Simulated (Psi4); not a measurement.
**BHClO (SMILES O[B]Cl): TDA-B1LYP/aug-pcseg-1 (save jk yes)**

Aim: the excited states of BHClO. Input form: a Python script.

The results are computed with Psi4 1.11.

10 further runs of the same task are left out: 6 that didn't finish, 4 set aside as unsound or not needed.

## 1. The molecule

BHClO: 4 atoms, total charge 0, spin state doublet. SMILES: `O[B]Cl`. The shape is that of a PBE0-D4/def2-TZVP optimisation.

Bond lengths: O1–B2 1.334 Å, B2–Cl3 1.740 Å, O1–H4 0.961 Å. Angles: O1–B2–Cl3 122.2°, B2–O1–H4 113.5°.

## 2. The vertical excitations at TDA-B1LYP/aug-pcseg-1 (save jk yes)

The input, run.py:

```python
import psi4

psi4.set_memory('1600 MB')
psi4.set_num_threads(1)
psi4.set_output_file('psi4.out', False)

mol = psi4.geometry("""
0 2
O      1.03103457     0.36112666    -1.11361561
B     -0.81239326     0.12396603     0.59072839
Cl    -1.05295540    -2.50048561     2.55661047
H      0.93919388     1.90144243    -2.07208470
units bohr
""")

psi4.set_options({
    'basis': 'aug-pcseg-1',
    'reference': 'uks',
    'scf_type': 'pk',
    'save_jk': True,
})

from psi4.driver.procrouting.response.scf_response import tdscf_excitations
energy_value, wavefunction = psi4.energy('b1lyp', molecule=mol, return_wfn=True)
states = tdscf_excitations(wavefunction, states=3, tda=True)
for k, s in enumerate(states, 1):
    print(f"root {k}: {s['EXCITATION ENERGY'] * 27.211386:.4f} eV  f = {s['OSCILLATOR STRENGTH (LEN)']:.4f}  {s['SYMMETRY']}")
print('E =', round(energy_value, 9))
```

Run with:

```console
$ python run.py
```

psi4.out:

```text
[...]
  Running in c1 symmetry.
[...]
  Nuclear repulsion =   76.699725498515349
[...]
  Multiplicity = 2
[...]
  Nalpha       = 16
  Nbeta        = 15
[...]
    Number of basis functions: 82
[...]
   @UKS iter   1:  -560.63367706626275   -2.17457e-01   8.43133e-03 ADIIS/DIIS
[...]
   @UKS iter   9:  -560.82585989401923   -2.14891e-08   4.48387e-07 DIIS
[...]
   @S^2 Observed:                7.520789445E-01
[...]
    Orbital Energies [Eh]
    ---------------------
    Alpha Occupied:
       1A   -101.755036     2A    -19.284695     3A     -9.530337
       4A     -7.277143     5A     -7.270924     6A     -7.270148
       7A     -6.907185     8A     -1.101997     9A     -0.864636
      10A     -0.618800    11A     -0.476041    12A     -0.465054
      13A     -0.427571    14A     -0.356331    15A     -0.351193
      16A     -0.224506
    Alpha Virtual:
      17A     -0.020442    18A     -0.015471    19A      0.016717
      20A      0.024019    21A      0.028019    22A      0.055270
      23A      0.069249    24A      0.077220    25A      0.084462
[...]
  @UKS Final Energy:  -560.82585989401923
   => Energetics <=
    Nuclear Repulsion Energy =             76.6997254985153489
    One-Electron Energy =                -924.6737444917780522
    Two-Electron Energy =                 318.3800153345310946
    DFT Exchange-Correlation Energy =     -31.2318562352876654
    Empirical Dispersion Energy =           0.0000000000000000
    VV10 Nonlocal Energy =                  0.0000000000000000
    Total Energy =                       -560.8258598940192314
[...]
 Multipole Moments:
 ------------------------------------------------------------------------------------
     Multipole            Electronic (a.u.)      Nuclear  (a.u.)        Total (a.u.)
 ------------------------------------------------------------------------------------
 L = 1.  Multiply by 2.5417464519 to convert [e a0] to [Debye]
 Dipole X            :         -1.0539806            1.1680124            0.1140318
 Dipole Y            :         -0.8673091            1.4825614            0.6152523
 Dipole Z            :          1.4663430           -1.9754999           -0.5091569
 Magnitude           :                                                    0.8067090
[...]
**********                               WARNING                                **********
**********       The names of excited state variables changed between 1.5       **********
[...]
**********                               WARNING                                **********
**********  Length-gauge rotatory strengths are **NOT** gauge-origin invariant  **********
[...]
                                    Excitation Energy         Total Energy        Oscillator Strength             Rotatory Strength
[...]
Excited State    1 (1 A):   0.12669 au   359.64 nm f = 0.0187
[...]
Excited State    2 (1 A):   0.16605 au   274.39 nm f = 0.0181
[...]
Excited State    3 (1 A):   0.20526 au   221.98 nm f = 0.0144
[...]
**********                               WARNING                                **********
**********       The names of excited state variables changed between 1.5       **********
[...]
```

Standard output:

```text
root 1: 3.4475 eV  f = 0.0187  A
root 2: 4.5185 eV  f = 0.0181  A
root 3: 5.5854 eV  f = 0.0144  A
E = -560.825859894
```

Wall time 27 s (1 thread of Intel Xeon Platinum 8375C at 2.90GHz (Ice Lake), shared host); peak memory 0.5 GiB.

The roots found:

| excited state | energy (eV) | strength | label |
| --- | --- | --- | --- |
| 1 | 3.447 | 0.0187 | A 1 |
| 2 | 4.519 | 0.0181 | A 1 |
| 3 | 5.585 | 0.0144 | A 1 |

## 3. What came out

Level: TDA-B1LYP/aug-pcseg-1 (save jk yes).

| quantity | value |
| --- | --- |
| ground-state or mean-field energy | -560.82586 Eh |
| dipole moment (B1LYP Kohn–Sham density) | 2.05 D |
| HOMO energy (B1LYP Kohn–Sham orbitals) (highest over α and β) | -6.11 eV |
| LUMO energy (B1LYP Kohn–Sham orbitals) (lowest over α and β) | -2.04 eV |
| ⟨S²⟩ of the reference determinant | 0.752 |
| lowest excitation energy | 3.45 eV |

**Reading.** The brightest of the 3 transitions from the ground state lies at 3.45 eV (360 nm, f = 0.019).
